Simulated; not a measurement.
The same path of CH₃NOS (7 atoms, charge 0, multiplicity 1) was run twice with different band settings. The coordinate that changes most is the dihedral H5–N1–C2–S4.

Level of theory: RKS PBE0-D4/def2-SVP.

Relaxed end points:

```xyz
7
Properties=species:S:1:pos:R:3
N -0.455 0.923 -0.117
C -0.035 -0.338 0.051
O 1.294 -0.428 -0.043
S -1.009 -1.643 0.340
H -1.443 1.117 -0.073
H 0.207 1.666 -0.296
H 1.502 -1.365 0.092
```

```xyz
7
Properties=species:S:1:pos:R:3
N -0.455 0.921 -0.125
C -0.035 -0.339 0.050
O 1.294 -0.428 -0.038
S -1.009 -1.643 0.339
H 0.208 1.667 -0.293
H -1.443 1.117 -0.076
H 1.503 -1.364 0.098
```

Common settings: spring 5.0 eV/Å²; optimiser quadratic models (default); start path IDPP; force threshold 0.03 eV/Å; end points relaxed.

| run | movable images | climbing image | iteration limit |
| --- | --- | --- | --- |
| 1 | 9 | yes | 58 |
| 2 | 6 | no | 60 |

(1) What does each run give, and how far can it be trusted?

Answers

(1) Run 1: converged after 12 iterations, highest image 0.807 eV above the first end. A vibrational analysis at the climbing image gives one clearly imaginary mode, 474i cm⁻¹: a first-order saddle point.
Run 2: converged after 9 iterations, highest image 0.769 eV above the first end. No image climbed, so the highest image needn't sit at the top of the path.

Wall-clock times: PBE0-D4/def2-SVP relaxation (2 runs, 7 atoms), 19 to 25 s each; PBE0-D4/def2-SVP vibrational analysis, 66 s; PBE0-D4/def2-SVP path search (2 runs, 7 atoms), 2.4 to 4.5 min each. They ran on one thread of Arm Neoverse V1. This isn't a like-for-like benchmark. The hosts were shared with other jobs. The program was a development build.
